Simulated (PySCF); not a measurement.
Gas-phase reaction: 2 C2H3Cl + C5H6 (cyclopentadiene) = 2 Cl + 3 C3H4 (allene)

Method: PySCF energies (xtb for GFN2) plus ideal-gas RRHO corrections (1 bar). † marks an energy on the PBE0/def2-TZVP geometry and frequencies; other levels use their own. MP2 and CCSD(T) freeze the core. 6-31G* has spherical d functions here. Open shells (unrestricted): Cl (multiplicity 2, electronic degeneracy 6); the rest are closed-shell singlets. GFN2 has no spin-polarisation term. Spin-orbit splitting is ignored; it lowers the true energy and changes the entropy of Cl. B3LYP is the form with VWN-RPA correlation. MP2 isn't extrapolated to the basis-set limit; its ΔH°(298 K) is 637.4 kJ in def2-SVP and 675.1 kJ in def2-TZVPP. CCSD(T) isn't extrapolated to the basis-set limit. The harmonic model lacks anharmonicity and excited electronic states, which grow with temperature; levels with a mode under 35 cm⁻¹ are left out. Warning, point group unlike the PBE0 one: C5H6 (cyclopentadiene) (GFN2-xTB).

```csv
level,"ΔE electronic, kJ","ΔH°(298 K), kJ","ΔS°(298 K), J/K","ΔG°(1200 K), kJ"
B3LYP/6-31G*,596,577,262,251
CCSD(T)/def2-SVP†,608,588,264,258
GFN2-xTB,704,685,262,358
MP2/def2-SVP†,658,637,264,308
PBE0/def2-TZVP,662,642,264,312
r2SCAN/def2-TZVP†,646,625,264,295
ωB97X-V/def2-TZVP†,667,646,264,316
```
ΔH° is lowest at B3LYP/6-31G* and highest at GFN2-xTB. No reference value is set beside these.
